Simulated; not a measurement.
in.yaml

```yaml
crystal:
  periodic: [false, false, false]
  atoms:
    - {symbol: Al, position_ang: [0.002279, 0.007288, 1.216008]}
    - {symbol: Al, position_ang: [0.001446, -0.008854, -1.250669]}
    - {symbol: H, position_ang: [0.049410, 1.454633, 1.901202]}
    - {symbol: H, position_ang: [-0.053367, -1.416534, 1.931004]}
    - {symbol: H, position_ang: [-0.095751, 0.003821, -2.904366]}
basis:
  gaussian: {orbitals: cc-pVTZ-DK, fitting: {mean_field: def2-universal-jkfit}}
magnetization: {spin_polarized: false, initial_magnetization: 1}
correlation: {active_space: {ras: {orbitals: [4, 1, 95], electrons: 9, max_holes: 2, max_particles: 2}, fixed_orbitals: true}}
output: {forces: true}
```

```sh
$ dft run in.yaml --threads 1 --pin off --events-out ev --progress --plain --max-ram 2393MiB
```

The program prints:

```
310 factors; integrals over basis functions are off by at most 1.2e0 eV
mean field evaluation 1: about -13234.6428 eV, gradient 1.1e1 eV
mean field evaluation 2: about -13235.5487 eV, gradient 3.6e0 eV
mean field evaluation 4: about -13235.6743 eV, gradient 3.5e-1 eV
mean field evaluation 8: about -13235.2798 eV, gradient 2.1e0 eV
mean field evaluation 16: about -13235.6493 eV, gradient 2.0e0 eV
mean field -13235.67809726 eV, -486.4021986093 hartree, gradient 1.1e-6 eV, S^2 0.750000; 4 other end points of the search recorded, 0 dependent functions left out
reference -13235.67809726 eV, -486.4021986093 hartree; 15, 14 occupied and 95, 96 virtual orbitals, 310 factors
Error: with the densities for the forces the run needs 7.56 GiB of the host's memory, and 2.33 GiB are given
refused for memory
```

The run gave no result to rely on (out of memory).

Ran on 1 thread of Arm Neoverse V2, shared host: 0.96 s wall, 0.19 GiB peak host memory.
